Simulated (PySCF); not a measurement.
Species: C₄H₁₀S (charge +1 and doublet state).
Z-matrix (Å and degrees, GFN2-xTB geometry), rows numbered from 1:
```
C 
C   1  1.5275
S   2  1.8056  1  109.90
C   3  1.8001  2  102.04  1    90.04
C   4  1.5109  3  112.79  2  -170.23
H   1  1.0878  2  108.40  3   175.66
H   1  1.0873  2  111.36  3   -65.05
H   1  1.0871  2  111.44  3    56.94
H   2  1.0889  1  111.41  3   121.70
H   2  1.0906  1  109.70  3  -116.26
H   4  1.0957  3  106.85  2    67.84
H   4  1.0947  3  107.54  2   -46.88
H   5  1.0874  4  109.38  3  -178.51
H   5  1.0878  4  111.45  3    61.82
H   5  1.0878  4  111.67  3   -59.07
```

As a line formula: `CC[S+]CC` [radical] (charge +1).

The calculation used PySCF, UKS B3LYP, pcH-1 on C H S, non-relativistic, mean-field spin-orbit, GIAO. Geometry: GFN2-xTB, one conformer, isolated ion. Couplings are sensitive to structure, and on GFN2-xTB geometries they can be far from those on DFT ones, by a factor of two or more for some ions and for spin on atoms past the first row.

Output of the driver script. Atoms in this output count from 0.

```
UKS, coarse grid
  cycle   1  E = -556.30578255  |g| = 3.40e-01
  cycle   2  E = -556.26325213  |g| = 4.31e-01
  cycle   3  E = -556.35729943  |g| = 5.44e-02
  cycle   4  E = -556.35855880  |g| = 2.88e-02
  cycle   5  E = -556.35898291  |g| = 4.93e-03
  cycle   6  E = -556.35899876  |g| = 1.98e-03
  cycle   7  E = -556.35900092  |g| = 1.13e-03
  cycle   8  E = -556.35900241  |g| = 2.65e-04
UKS, final grid
  cycle   1  E = -556.35901965  |g| = 3.17e-04
  cycle   2  E = -556.35901960  |g| = 4.56e-04
  cycle   3  E = -556.35901971  |g| = 3.16e-05
  cycle   4  E = -556.35901971  |g| = 1.39e-05
E = -556.35901971 Eh   <S^2> = 0.7534 (exact 0.7500)
g shifts (ppm)      1          2          3
  rmc          -238       -238       -238
  gc            -10         39         43
  oz_so         144      16464      31815
  total        -103      16266      31620
hyperfine (MHz)  atom isotope    a_iso     a_fc   dipolar eigenvalues
    0   13C      33.04      33.04     -6.19     -6.09     12.28
    1   13C     -12.77     -12.77     -4.34     -3.40      7.74
    2   33S      32.13      32.13    -90.32    -85.86    176.18
    3   13C     -14.82     -14.82     -4.74     -3.73      8.47
    4   13C      -0.10      -0.10     -0.72     -0.53      1.24
    5    1H      27.96      27.96     -3.46     -1.70      5.17
    6    1H      -3.23      -3.23     -4.62     -0.78      5.40
    7    1H      -2.01      -2.01     -5.17     -1.52      6.68
    8    1H      21.14      21.14     -3.85     -2.58      6.44
    9    1H      25.22      25.22     -4.01     -3.08      7.09
   10    1H     116.02     116.02     -6.09     -2.22      8.32
   11    1H      89.65      89.65     -5.70     -2.02      7.72
   12    1H      -3.09      -3.09     -1.50     -1.34      2.84
   13    1H       1.66       1.66     -2.39     -2.28      4.67
   14    1H       1.61       1.61     -2.35     -2.24      4.59
```

Q: The run flagged its g tensor. What set off the flag, and which results does it touch?

A: The largest g shift is +0.032, past the limit of 0.03 at which the run flags a species of elements up to argon. The orbital-Zeeman/spin–orbit term is second order, a sum of spin–orbit matrix elements over excitation energies, so it grows and becomes less reliable as an excited state comes close; a shift of this size calls for a check with another method. The contact and dipolar couplings don't rest on that expansion, but they belong to the state that the SCF found, and a close-lying state with the spin in another orbital would have other couplings; no stability test was run. The run left out the spin–orbit part of the hyperfine coupling.

Q: Where is the spin in this solution (atoms counted from 1)?

A: The largest Mulliken spin population is on S3 (+0.90). The unrestricted determinant has ⟨S²⟩ = 0.7534 (exact 0.7500), so spin contamination is small. 

Q: Average a_iso over equivalent nuclei, turn it into first-order splittings with g = 2.0023, and give the multiplets for abundant isotopes (0.05 mT or more).

A: 
| nuclei (from 1) | isotope | I | position | a_iso (MHz) | \|a\| (mT) | splits into |
| --- | --- | --- | --- | --- | --- | --- |
| H9/H10/H11/H12 | 1H | 1/2 | 2 bonds from S3 | 63.0 | 2.25 | 1:4:6:4:1 quintet |
| H6 (×6) | 1H | 1/2 | 3 bonds from S3 | 3.8 | 0.14 | 1:6:15:20:15:6:1 septet |

Nuclei that the bonding pattern makes equivalent are averaged, as if the motion that swaps them (rotation, inversion, ring flip) were fast. The six 1H nuclei of mean +3.8 MHz run from -3.2 to 28.0 MHz in the frozen geometry. The 1H value of +63.0 MHz is a mean of couplings from 21.1 to 116.0 MHz in this one geometry, not an average over conformers.

Run time: the PySCF run behind this (15 atoms in its input) needed 34 s of wall time on one thread of Arm Neoverse V2, with a peak memory of 0.88 GiB. The host was shared with other jobs.
